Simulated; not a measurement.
hcp Hf was calculated with B3LYP (VWN-RPA form) (plane waves, PAW).

Input file:

Input:
```yaml
crystal:
  lattice:
    - [1.628509651, -2.8206614562, 0.0]
    - [1.628509651, 2.8206614562, 0.0]
    - [0.0, 0.0, 5.1583739611]
  atoms:
    - { symbol: Hf, position: [0.3333333333, 0.6666666667, 0.25] }
    - { symbol: Hf, position: [0.6666666667, 0.3333333333, 0.75] }
basis:
  ecutwfc: 460
  ecutrho_ratio: 4
  xc_grid: 2
kpoints:
  mp_grid: { grid: [12, 12, 6] }
hamiltonian:
  xc: b3lyp
  dispersion: none
  pseudopotentials: { kind: paw }
scf:
  occupations: { method: fermi_dirac, width: 0.05 }
output:
  forces: true
  stress: true
  eigenvalues: true
relax:
  f_tol: 0.01
  escape_saddle: false
  max_steps: 80
  cell: { stress_tol: 0.05, fix: [volume] }
```

Output (set-up and result lines):

```
Relaxation: its limit of steps is 80 (relax.max_steps)
Crystal: 2 atoms, lattice volume = 47.390 Å³
Basis set: ecut = 460 eV, 1087 PW (Γ), exchange–correlation on 48×48×80 points (8 copies of the dense FFT grid, shifted against one another)
Bands: 32, of which v1, the nominal top of the filled ones, is band 26 counted from 1 (25 counted from 0)
Symmetry: 24 space group operations
Space group: P63/mmc (ITA 194), of the structure as read, at distance tolerance 3.6e-5 Å
k-points: 76 of 864
Functional: x = 0.1 slater + 0.9 b88, c = 0.19 vwn_rpa + 0.81 lyp, warm-up for x = 0.08 slater + 0.72 b88 + 0.2 exact, c = 0.19 vwn_rpa + 0.81 lyp
SCF iter   1: F=—  HF=-31469.980911 eV  |F-HF|=—  |Δ(HF+E_count)|=         —  Δρ=5.65e-3  dr2=1.56e-2
SCF iter   2: F=—  HF=-31469.981275 eV  |F-HF|=—  |Δ(HF+E_count)|=   3.64e-4  Δρ=3.89e-3  dr2=8.01e-3
  ...
SCF 1 converged in 11 iterations: F = -31469.980936 eV  dr2 = 3.62e-12
Crystal: 2 atoms, lattice volume = 47.390 Å³
Initial density: handed on by an earlier stage of this run
Functional: x = 0.08 slater + 0.72 b88 + 0.2 exact, c = 0.19 vwn_rpa + 0.81 lyp
  ...
Crystal: 2 atoms, lattice volume = 47.390 Å³
Crystal: 2 atoms, lattice volume = 47.390 Å³
Crystal: 2 atoms, lattice volume = 47.390 Å³
Crystal: 2 atoms, lattice volume = 47.390 Å³
SCF 9 converged in 2 iterations: F = -31466.860911 eV  dr2 = 1.25e-12
Crystal: 2 atoms, lattice volume = 47.390 Å³
Crystal: 2 atoms, lattice volume = 47.390 Å³
SCF 11 converged in 5 iterations: F = -31466.860926 eV  dr2 = 1.65e-11
Crystal: 2 atoms, lattice volume = 47.390 Å³
SCF 12 converged in 3 iterations: F = -31466.860926 eV  dr2 = 5.23e-12
Crystal: 2 atoms, lattice volume = 47.390 Å³
SCF 13 converged in 3 iterations: F = -31466.860926 eV  dr2 = 1.68e-12
Crystal: 2 atoms, lattice volume = 47.390 Å³
SCF iter   1: F=—  HF=-31466.860926 eV  |F-HF|=—  |Δ(HF+E_count)|=         —  Δρ=2.04e-7  dr2=1.92e-12
SCF iter   2: F=-31466.860926 eV  HF=-31466.860926 eV  |F-HF|=3.64e-12  |Δ(HF+E_count)|=  2.55e-11  Δρ=1.04e-7  dr2=4.70e-13
SCF 14 converged in 2 iterations: F = -31466.860926 eV  dr2 = 4.70e-13
Free energy (F): -31466.860926 eV
Internal energy: -31466.857298 eV  (E = F + TS)
E sigma→0 (E₀):  -31466.859112 eV
Fermi energy:    19.022812 eV
--- Forces (eV/Å), atoms counted from 1 ---
  atom   1  Hf    -0.00000000    -0.00000000    -0.00000000
  atom   2  Hf    -0.00000000     0.00000000     0.00000000
--- Stress (GPa, compression-positive) ---
       -2.609361      -0.000000      -0.000000
       -0.000000      -2.609361      -0.000000
       -0.000000      -0.000000      -2.609652
  P = ⅓ Tr σ = -2.6095 GPa (-26.095 kbar)
```

The cell is one volume of an energy–volume scan, off the minimum.

The PAW data were made under PBE.

Note: the run warned that the count of filled bands differs between k points.

Computing time: about 24 core-minutes (a rough figure).
